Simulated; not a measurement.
Computed with an electronic-structure code on PBE0-D4/def2-TZVP structures; ΔE is electronic, products minus reactants. CCSD(T)/CBS is the MP2 limit (def2-TZVPP, def2-QZVPP) plus CCSD(T) − MP2 in def2-TZVPP, frozen cores. This one scheme is used for every species. Functionals use def2-TZVPP. Open shells (•) are unrestricted, without spin–orbit coupling. Each species was taken in one conformer, which may not be the lowest.

Consider the homolysis of the C–N bond: `CC(C)(C)NN` → `C[C](C)C`• + `[NH]N`•.

```json
{"level": "BLYP-D4", "ΔE (kcal/mol)": "58.6"}
{"level": "r2SCAN-D4", "ΔE (kcal/mol)": "59.4"}
{"level": "PBE0-D4", "ΔE (kcal/mol)": "64.0"}
{"level": "r2SCANh-D4", "ΔE (kcal/mol)": "59.7"}
{"level": "r2SCAN0-D4", "ΔE (kcal/mol)": "60.1"}
{"level": "RPA@PBE/def2-TZVPP", "ΔE (kcal/mol)": "68.0"}
{"level": "MP2/def2-SVP", "ΔE (kcal/mol)": "77.0"}
{"level": "SCS-MP2/def2-TZVPP", "ΔE (kcal/mol)": "75.6"}
```

(1) What does CCSD(T)/CBS give? (Estimate.)

Largest T1 diagnostic among the species: 0.021.

Results:

(1) The calculation gave: +72.1 kcal/mol. The listed levels differ from it by -13.5, -12.7, -8.1, -12.4, -12.0, -4.1, 4.9, 3.5 kcal/mol.

At CCSD(T), def2-SVP lies −1.4 kcal/mol from the extrapolated value and def2-TZVPP −1.8 kcal/mol. From PBE to PBE0 (25 % exact exchange), in def2-TZVPP and without D4, ΔE moves by +1.7 kcal/mol. In def2-TZVPP, CCSD(T) changes the Hartree–Fock value by +31.9 kcal/mol (the triples alone add +3.0 kcal/mol) and MP2 changes it by +39.8 kcal/mol; breaking electron pairs costs correlation energy, which Hartree–Fock lacks.

CCSD(T)/CBS has its own doubt, a few kJ/mol and more with outer-core shells, so smaller differences from it don't rank the levels.

Wall times of runs on species here (5 to 18 atoms): BLYP-D4/def2-TZVPP single point (3 runs), 0.6 to 3.2 s each; r2SCAN0-D4/def2-TZVPP single point (3 runs), 1.4 to 7.5 s each; PBE0-D4/def2-TZVP relaxation (3 runs), 3.5 to 35 s each; PBE0-D4/def2-TZVP vibrational analysis (2 runs), 10 s to 2.1 min each. They ran on 4 threads of various Arm Neoverse and Intel Xeon processors. The hosts were shared, so the times are rough. The program was a development build.
